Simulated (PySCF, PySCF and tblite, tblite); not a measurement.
# C₂H₆O₂: conformers and averaged spectra, part 2 of 4

PySCF and tblite. Atoms count from 0. Earlier steps stand in the parts before.

## Step 9: DFT optimisation, start 5: PBE0-D3(BJ)/def2-SVP

What the job is given:

```
{"job": {"kind": "geom", "xc": "PBE0", "basis": "def2-SVP", "d3": "d3bj", "grid": 1, "maxiter": 40}, "charge": 0, "multiplicity": 1}
O      1.591421     0.188832     0.174820
C      0.531968    -0.683980    -0.146189
C     -0.835073    -0.100264     0.246573
O     -1.069076     1.151261    -0.358651
H      1.548935     0.946518    -0.420237
H      0.709570    -1.601606     0.417007
H      0.537477    -0.915259    -1.218597
H     -0.897596    -0.015541     1.338592
H     -1.626979    -0.763568    -0.105160
H     -0.481765     1.798261     0.049315
```

Output:

```text
step      E/eV     max force
  0     -6253.85235   0.8751
  1     -6253.86887   0.6508
  2     -6253.86918   0.5071
  3     -6253.87985   0.1082
  4     -6253.88075   0.1452
  5     -6253.88089   0.0426
  6     -6253.88100   0.0340
  7     -6253.88099   0.0233
```

Wall time 12 s (1 thread of Arm Neoverse V2, shared host); peak memory 0.35 GiB.

Relaxing gained 0.029 eV and moved the atoms by 0.04 Å on average (rms).

## Step 10: DFT optimisation, start 6: PBE0-D3(BJ)/def2-SVP

What the job is given:

```
{"job": {"kind": "geom", "xc": "PBE0", "basis": "def2-SVP", "d3": "d3bj", "grid": 1, "maxiter": 40}, "charge": 0, "multiplicity": 1}
O     -1.879830     0.067715    -0.028711
C     -0.649275    -0.583055    -0.214462
C      0.541914     0.374525    -0.111691
O      1.712799    -0.360445    -0.381819
H     -1.999794     0.718973    -0.729201
H     -0.605470    -1.093165    -1.185775
H     -0.579576    -1.334947     0.573334
H      0.570084     0.814600     0.894314
H      0.418941     1.190802    -0.842875
H      2.441831     0.007356     0.128192
```

Output:

```text
step      E/eV     max force
  0     -6253.77223   0.8371
  1     -6253.76373   1.8554
  2     -6253.78734   0.3591
  3     -6253.79303   0.2067
  4     -6253.79612   0.3347
  5     -6253.79779   0.6282
  6     -6253.80237   0.1231
  7     -6253.80417   0.2522
  8     -6253.80612   0.3236
  9     -6253.80777   0.0856
 10     -6253.80833   0.3200
 11     -6253.80908   0.0300
 12     -6253.80925   0.0148
```

Wall time 19 s (1 thread of Arm Neoverse V2, shared host); peak memory 0.35 GiB.

Gain 0.037 eV; displacement 0.10 Å root mean square.

## Step 11: DFT optimisation, start 7: PBE0-D3(BJ)/def2-SVP

What the job is given:

```
{"job": {"kind": "geom", "xc": "PBE0", "basis": "def2-SVP", "d3": "d3bj", "grid": 1, "maxiter": 40}, "charge": 0, "multiplicity": 1}
O     -1.591254     0.638346     0.539722
C     -0.713495    -0.219558    -0.153829
C      0.598413    -0.281694     0.621900
O      1.476387    -1.140010    -0.070801
H     -2.496887     0.365623     0.360598
H     -0.510364     0.152504    -1.166681
H     -1.127415    -1.233382    -0.233391
H      0.394268    -0.653370     1.634661
H      1.012347     0.732194     0.701414
H      2.081601    -1.539790     0.562046
```

Output:

```text
step      E/eV     max force
  0     -6253.74985   0.7524
  1     -6253.76169   1.3934
  2     -6253.59784   3.7066
  3     -6253.75354   1.0168
  4     -6253.78383   0.5765
  5     -6253.79153   0.4003
  6     -6253.79767   0.1022
  7     -6253.80346   0.1747
  8     -6253.80225   0.6924
  9     -6253.80589   0.0832
 10     -6253.80750   0.1500
 11     -6253.80774   0.1842
 12     -6253.80841   0.1689
 13     -6253.80865   0.0282
 14     -6253.80884   0.0503
 15     -6253.80893   0.0545
 16     -6253.80897   0.0317
 17     -6253.80904   0.0242
```

It took 26 s on 1 thread of Arm Neoverse V2, shared host; peak memory 0.35 GiB.

The energy fell by 0.059 eV, and the atoms moved 0.18 Å (root mean square).

## Step 12: Shieldings, conformer 1: PBE0/pcSseg-2

What the job is given:

```
{"job": {"xc": "PBE0", "basis": "pcSseg-2", "kind": "nmr", "pop": true}, "charge": 0, "multiplicity": 1}
O     -0.477877     1.440744     0.248775
C     -0.789783     0.070666     0.121414
C      0.453468    -0.715872    -0.245813
O      1.484055    -0.453497     0.657118
H     -0.310066     1.791940    -0.632876
H     -1.604187    -0.109078    -0.606341
H     -1.148304    -0.252725     1.111431
H      0.744819    -0.462399    -1.290997
H      0.239309    -1.797724    -0.233923
H      1.417448     0.492599     0.848685
```

Output:

```text
coarse grid: 8064 points
cycle   1  E = -229.9837146400  dE =  4.270e-01  |g| = 8.157e-01  |ddm| = 1.944e+00
cycle   2  E = -229.8324101090  dE =  1.513e-01  |g| = 1.230e+00  |ddm| = 1.358e+00
cycle   3  E = -230.1008220381  dE = -2.684e-01  |g| = 7.174e-02  |ddm| = 9.165e-01
cycle   4  E = -230.1016981088  dE = -8.761e-04  |g| = 2.469e-02  |ddm| = 5.629e-02
cycle   5  E = -230.1018315548  dE = -1.334e-04  |g| = 7.967e-03  |ddm| = 2.115e-02
cycle   6  E = -230.1018449466  dE = -1.339e-05  |g| = 7.643e-04  |ddm| = 6.381e-03
cycle   7  E = -230.1018450756  dE = -1.290e-07  |g| = 1.579e-04  |ddm| = 1.171e-03
final grid: 77064 points
cycle   8  E = -230.0965593721  dE = -8.495e-05  |g| = 8.630e-03  |ddm| = 3.389e-02
cycle   9  E = -230.0965459467  dE =  1.343e-05  |g| = 1.220e-02  |ddm| = 9.970e-03
cycle  10  E = -230.0965732521  dE = -2.731e-05  |g| = 8.768e-04  |ddm| = 6.192e-03
cycle  11  E = -230.0965733818  dE = -1.297e-07  |g| = 3.168e-04  |ddm| = 7.534e-04
cycle  12  E = -230.0965734034  dE = -2.160e-08  |g| = 3.617e-05  |ddm| = 2.381e-04
cycle  13  E = -230.0965734036  dE = -1.996e-10  |g| = 1.288e-05  |ddm| = 4.150e-05
converged SCF energy = -230.0965734036

GIAO shielding tensors (ppm)
atom      isotropic    diamagn.    paramagn.     s11        s22        s33       span
  0 O      306.957     383.648     -76.691    254.501    274.433    391.937    137.436
  1 C      115.163     239.657    -124.494     90.349    110.337    144.804     54.456
  2 C      115.770     239.527    -123.757     98.639    103.897    144.774     46.135
  3 O      310.644     383.386     -72.742    273.865    318.143    339.926     66.061
  4 H       31.727      31.749      -0.022     23.221     27.333     44.628     21.407
  5 H       27.566      29.465      -1.899     23.261     27.075     32.361      9.100
  6 H       27.707      29.111      -1.404     23.238     26.915     32.968      9.730
  7 H       27.779      29.904      -2.125     23.290     26.651     33.395     10.105
  8 H       27.741      28.657      -0.917     24.375     26.766     32.082      7.707
  9 H       29.041      31.174      -2.134     18.386     28.691     40.045     21.659
```

It took 13 s on 1 thread of Arm Neoverse V2, shared host; peak memory 1.1 GiB.

Key values: HOMO -7.76 eV, LUMO 0.26 eV; dipole 2.38 D.

## Step 13: Single-point energy, conformer 1: PBE0/def2-TZVP

Changed since step 12:

```diff
@@ -1,2 +1,2 @@
-{"job": {"xc": "PBE0", "basis": "pcSseg-2", "kind": "nmr", "pop": true}, "charge": 0, "multiplicity": 1}
+{"job": {"xc": "PBE0", "basis": "def2-TZVP", "kind": "sp"}, "charge": 0, "multiplicity": 1}
 O     -0.477877     1.440744     0.248775
```

Output:

```text
coarse grid: 8064 points
cycle   1  E = -229.9806612846  dE =  4.329e-01  |g| = 8.121e-01  |ddm| = 2.117e+00
cycle   2  E = -229.8360453570  dE =  1.446e-01  |g| = 1.220e+00  |ddm| = 1.612e+00
cycle   3  E = -230.0970205435  dE = -2.610e-01  |g| = 6.797e-02  |ddm| = 1.080e+00
cycle   4  E = -230.0978141724  dE = -7.936e-04  |g| = 2.718e-02  |ddm| = 6.873e-02
cycle   5  E = -230.0979793663  dE = -1.652e-04  |g| = 7.301e-03  |ddm| = 2.359e-02
cycle   6  E = -230.0979907192  dE = -1.135e-05  |g| = 7.138e-04  |ddm| = 7.264e-03
cycle   7  E = -230.0979908393  dE = -1.201e-07  |g| = 1.560e-04  |ddm| = 1.257e-03
final grid: 77064 points
cycle   8  E = -230.0931720603  dE = -5.315e-05  |g| = 9.267e-03  |ddm| = 3.910e-02
cycle   9  E = -230.0931561520  dE =  1.591e-05  |g| = 1.318e-02  |ddm| = 1.111e-02
cycle  10  E = -230.0931874182  dE = -3.127e-05  |g| = 8.693e-04  |ddm| = 7.051e-03
cycle  11  E = -230.0931875492  dE = -1.310e-07  |g| = 2.722e-04  |ddm| = 8.439e-04
cycle  12  E = -230.0931875657  dE = -1.652e-08  |g| = 3.287e-05  |ddm| = 2.551e-04
cycle  13  E = -230.0931875659  dE = -1.782e-10  |g| = 1.367e-05  |ddm| = 4.634e-05
converged SCF energy = -230.0931875659
```

Run time: 3 s. Hardware: 1 thread of Arm Neoverse V2, shared host; peak memory 0.68 GiB.

In short: HOMO -7.70 eV, LUMO 0.73 eV; dipole 2.34 D.

## Step 14: Shieldings, conformer 2: PBE0/pcSseg-2

What the job is given:

```
{"job": {"xc": "PBE0", "basis": "pcSseg-2", "kind": "nmr", "pop": false}, "charge": 0, "multiplicity": 1}
O     -1.130035    -0.742076     0.591789
C     -0.609497     0.175445    -0.343139
C      0.875695    -0.099917    -0.424016
O      1.114539    -1.427852    -0.783948
H     -2.085764    -0.778372     0.498971
H     -0.789692     1.225824    -0.040184
H     -1.057394     0.025164    -1.344083
H      1.335250     0.152089     0.554409
H      1.337332     0.553828    -1.181100
H      0.530498    -1.949976    -0.217378
```

Output:

```text
coarse grid: 8064 points
cycle   1  E = -229.9853374226  dE =  4.303e-01  |g| = 8.126e-01  |ddm| = 1.939e+00
cycle   2  E = -229.8379404338  dE =  1.474e-01  |g| = 1.219e+00  |ddm| = 1.370e+00
cycle   3  E = -230.1017196256  dE = -2.638e-01  |g| = 6.761e-02  |ddm| = 9.431e-01
cycle   4  E = -230.1024838795  dE = -7.643e-04  |g| = 2.299e-02  |ddm| = 4.931e-02
cycle   5  E = -230.1025956288  dE = -1.117e-04  |g| = 8.108e-03  |ddm| = 1.937e-02
cycle   6  E = -230.1026095639  dE = -1.394e-05  |g| = 1.011e-03  |ddm| = 6.573e-03
cycle   7  E = -230.1026097013  dE = -1.375e-07  |g| = 6.142e-04  |ddm| = 1.128e-03
final grid: 77064 points
cycle   8  E = -230.0970064754  dE = -7.793e-05  |g| = 8.673e-03  |ddm| = 2.788e-02
cycle   9  E = -230.0969937462  dE =  1.273e-05  |g| = 1.206e-02  |ddm| = 9.944e-03
cycle  10  E = -230.0970205317  dE = -2.679e-05  |g| = 8.705e-04  |ddm| = 6.063e-03
cycle  11  E = -230.0970206579  dE = -1.262e-07  |g| = 3.271e-04  |ddm| = 7.907e-04
cycle  12  E = -230.0970206806  dE = -2.269e-08  |g| = 3.175e-05  |ddm| = 2.371e-04
cycle  13  E = -230.0970206808  dE = -1.617e-10  |g| = 5.658e-06  |ddm| = 2.547e-05
converged SCF energy = -230.0970206808

GIAO shielding tensors (ppm)
atom      isotropic    diamagn.    paramagn.     s11        s22        s33       span
  0 O      311.740     384.824     -73.085    256.035    306.466    372.718    116.684
  1 C      115.449     239.259    -123.810     95.188    106.748    144.412     49.224
  2 C      118.260     238.247    -119.988     98.416    105.060    151.303     52.887
  3 O      311.016     381.748     -70.732    278.947    318.924    335.175     56.228
  4 H       30.724      31.291      -0.567     21.059     26.618     44.494     23.435
  5 H       27.593      29.595      -2.003     23.494     26.895     32.388      8.894
  6 H       27.525      29.713      -2.188     23.231     26.307     33.037      9.805
  7 H       27.452      29.226      -1.774     22.842     26.443     33.073     10.231
  8 H       27.875      28.292      -0.417     24.284     26.958     32.383      8.099
  9 H       29.161      30.662      -1.501     18.381     28.828     40.273     21.891
```

It took 11 s on 1 thread of Arm Neoverse V2, shared host; peak memory 1 GiB.

In short: HOMO -7.75 eV, LUMO 0.32 eV; dipole 2.59 D.

## Step 15: Single-point energy, conformer 2: PBE0/def2-TZVP

Changed since step 14:

```diff
@@ -1,2 +1,2 @@
-{"job": {"xc": "PBE0", "basis": "pcSseg-2", "kind": "nmr", "pop": false}, "charge": 0, "multiplicity": 1}
+{"job": {"xc": "PBE0", "basis": "def2-TZVP", "kind": "sp"}, "charge": 0, "multiplicity": 1}
 O     -1.130035    -0.742076     0.591789
```

Output:

```text
coarse grid: 8064 points
cycle   1  E = -229.9821609048  dE =  4.362e-01  |g| = 8.093e-01  |ddm| = 2.122e+00
cycle   2  E = -229.8422379778  dE =  1.399e-01  |g| = 1.208e+00  |ddm| = 1.605e+00
cycle   3  E = -230.0978159150  dE = -2.556e-01  |g| = 6.355e-02  |ddm| = 1.093e+00
cycle   4  E = -230.0984966974  dE = -6.808e-04  |g| = 2.564e-02  |ddm| = 6.012e-02
cycle   5  E = -230.0986408418  dE = -1.441e-04  |g| = 7.421e-03  |ddm| = 2.165e-02
cycle   6  E = -230.0986525808  dE = -1.174e-05  |g| = 9.618e-04  |ddm| = 7.165e-03
cycle   7  E = -230.0986527067  dE = -1.260e-07  |g| = 6.039e-04  |ddm| = 1.243e-03
final grid: 77064 points
cycle   8  E = -230.0934590043  dE = -4.934e-05  |g| = 9.337e-03  |ddm| = 3.246e-02
cycle   9  E = -230.0934436693  dE =  1.533e-05  |g| = 1.311e-02  |ddm| = 1.124e-02
cycle  10  E = -230.0934746384  dE = -3.097e-05  |g| = 8.568e-04  |ddm| = 7.111e-03
cycle  11  E = -230.0934747657  dE = -1.272e-07  |g| = 2.732e-04  |ddm| = 8.627e-04
cycle  12  E = -230.0934747821  dE = -1.641e-08  |g| = 2.816e-05  |ddm| = 2.346e-04
cycle  13  E = -230.0934747822  dE = -1.468e-10  |g| = 4.716e-06  |ddm| = 2.675e-05
converged SCF energy = -230.0934747822
```

Run time: 2.9 s. Hardware: 1 thread of Arm Neoverse V2, shared host; peak memory 0.68 GiB.

In short: HOMO -7.69 eV, LUMO 0.80 eV; dipole 2.58 D.

## Step 16: Shieldings, conformer 3: PBE0/pcSseg-2

What the job is given:

```
{"job": {"xc": "PBE0", "basis": "pcSseg-2", "kind": "nmr", "pop": false}, "charge": 0, "multiplicity": 1}
O      1.592124    -0.466192     0.536592
C      0.521019    -0.543185    -0.361231
C     -0.519231     0.544072    -0.127084
O     -1.590277     0.467149    -1.024990
H      2.084289     0.339112     0.346435
H      0.052968    -1.531423    -0.208983
H      0.842145    -0.507382    -1.421315
H     -0.051144     1.532314    -0.279247
H     -0.840428     0.508225     0.932974
H     -2.082582    -0.338034    -0.834791
```

Output:

```text
coarse grid: 8064 points
cycle   1  E = -229.9836355598  dE =  4.146e-01  |g| = 8.062e-01  |ddm| = 1.945e+00
cycle   2  E = -229.8536159132  dE =  1.300e-01  |g| = 1.181e+00  |ddm| = 1.287e+00
cycle   3  E = -230.0979529117  dE = -2.443e-01  |g| = 6.755e-02  |ddm| = 8.304e-01
cycle   4  E = -230.0986670070  dE = -7.141e-04  |g| = 2.648e-02  |ddm| = 4.985e-02
cycle   5  E = -230.0988258290  dE = -1.588e-04  |g| = 6.461e-03  |ddm| = 2.182e-02
cycle   6  E = -230.0988344385  dE = -8.610e-06  |g| = 3.652e-04  |ddm| = 4.565e-03
final grid: 77064 points
cycle   7  E = -230.0930755281  dE = -7.894e-05  |g| = 8.677e-03  |ddm| = 2.617e-02
cycle   8  E = -230.0930625055  dE =  1.302e-05  |g| = 1.212e-02  |ddm| = 1.036e-02
cycle   9  E = -230.0930898371  dE = -2.733e-05  |g| = 8.450e-04  |ddm| = 6.203e-03
cycle  10  E = -230.0930899542  dE = -1.171e-07  |g| = 3.138e-04  |ddm| = 7.320e-04
cycle  11  E = -230.0930899750  dE = -2.078e-08  |g| = 2.986e-05  |ddm| = 2.261e-04
cycle  12  E = -230.0930899751  dE = -1.629e-10  |g| = 3.543e-06  |ddm| = 2.759e-05
converged SCF energy = -230.0930899751

GIAO shielding tensors (ppm)
atom      isotropic    diamagn.    paramagn.     s11        s22        s33       span
  0 O      304.698     380.444     -75.746    279.295    283.798    351.003     71.708
  1 C      113.988     238.550    -124.562     82.055    101.945    157.964     75.909
  2 C      113.988     239.683    -125.695     82.054    101.946    157.964     75.910
  3 O      304.708     379.743     -75.036    279.321    283.810    350.992     71.671
  4 H       31.331      31.224       0.107     22.426     28.157     43.409     20.983
  5 H       28.026      29.703      -1.677     24.651     28.457     30.970      6.319
  6 H       27.560      29.383      -1.824     23.963     27.741     30.974      7.011
  7 H       28.026      29.780      -1.754     24.651     28.457     30.970      6.319
  8 H       27.560      30.161      -2.601     23.963     27.741     30.974      7.011
  9 H       31.331      31.092       0.240     22.426     28.157     43.411     20.984
```

Wall time 11 s (1 thread of Arm Neoverse V2, shared host); peak memory 1 GiB.

Key values: HOMO -7.70 eV, LUMO 0.45 eV; dipole 0.00 D.

## Step 17: Single-point energy, conformer 3: PBE0/def2-TZVP

Changed since step 16:

```diff
@@ -1,2 +1,2 @@
-{"job": {"xc": "PBE0", "basis": "pcSseg-2", "kind": "nmr", "pop": false}, "charge": 0, "multiplicity": 1}
+{"job": {"xc": "PBE0", "basis": "def2-TZVP", "kind": "sp"}, "charge": 0, "multiplicity": 1}
 O      1.592124    -0.466192     0.536592
```

Output:

```text
coarse grid: 8064 points
cycle   1  E = -229.9802038122  dE =  4.206e-01  |g| = 8.026e-01  |ddm| = 2.127e+00
cycle   2  E = -229.8577363155  dE =  1.225e-01  |g| = 1.169e+00  |ddm| = 1.454e+00
cycle   3  E = -230.0937414120  dE = -2.360e-01  |g| = 6.466e-02  |ddm| = 9.217e-01
cycle   4  E = -230.0943994429  dE = -6.580e-04  |g| = 2.877e-02  |ddm| = 5.967e-02
cycle   5  E = -230.0945884198  dE = -1.890e-04  |g| = 5.697e-03  |ddm| = 2.443e-02
cycle   6  E = -230.0945951744  dE = -6.755e-06  |g| = 3.225e-04  |ddm| = 4.940e-03
final grid: 77064 points
cycle   7  E = -230.0892733377  dE = -5.098e-05  |g| = 9.259e-03  |ddm| = 3.579e-02
cycle   8  E = -230.0892581475  dE =  1.519e-05  |g| = 1.300e-02  |ddm| = 1.124e-02
cycle   9  E = -230.0892889207  dE = -3.077e-05  |g| = 8.256e-04  |ddm| = 6.866e-03
cycle  10  E = -230.0892890339  dE = -1.132e-07  |g| = 2.737e-04  |ddm| = 7.967e-04
cycle  11  E = -230.0892890504  dE = -1.654e-08  |g| = 2.735e-05  |ddm| = 2.518e-04
cycle  12  E = -230.0892890506  dE = -1.544e-10  |g| = 3.764e-06  |ddm| = 3.093e-05
converged SCF energy = -230.0892890506
```

It took 2.8 s on 1 thread of Arm Neoverse V2, shared host; peak memory 0.67 GiB.

In short: HOMO -7.63 eV, LUMO 0.89 eV; dipole 0.00 D.

[end of part 2 of 4]
